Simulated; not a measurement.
in.yaml

```yaml
crystal:
  periodic: [false, false, false]
  atoms:
    - {symbol: Ge, position_ang: [-0.044301, 0.000000, 0.472413]}
    - {symbol: N, position_ang: [0.124300, 0.000001, -2.586945]}
    - {symbol: H, position_ang: [0.732691, -1.258240, 0.951689]}
    - {symbol: H, position_ang: [0.732690, 1.258240, 0.951690]}
basis:
  gaussian: {orbitals: STO-3G, fitting: {mean_field: def2-universal-jkfit}}
magnetization: {spin_polarized: true, initial_magnetization: 3}
hamiltonian: {xc: hf}
output: {orbitals: {seedname: orbitals}}
```

```sh
$ dft run in.yaml --threads 1 --pin off --events-out ev --progress --plain --max-ram 2393MiB
```

Log:

```
379 factors; integrals over basis functions are off by at most 1.6e-2 eV
mean field evaluation 1: about -57320.1747 eV, gradient 7.7e0 eV
mean field evaluation 2: about -57321.5694 eV, gradient 3.2e0 eV
mean field evaluation 4: about -57321.8461 eV, gradient 6.1e-1 eV
mean field evaluation 8: about -57321.9680 eV, gradient 2.6e-1 eV
mean field -57321.97638187 eV, -2106.5437778027 hartree, gradient 1.5e-5 eV, S^2 4.184561; 0 other end points of the search recorded, 0 dependent functions left out
reference -57321.97638187 eV, -2106.5437778027 hartree; 22, 19 occupied and 3, 6 virtual orbitals, 379 factors
Total energy: -57321.97638187 eV, -2106.5437778027 hartree
```

Ran on 1 thread of Arm Neoverse V1, shared host: 0.21 s wall, 0.07 GiB peak host memory.
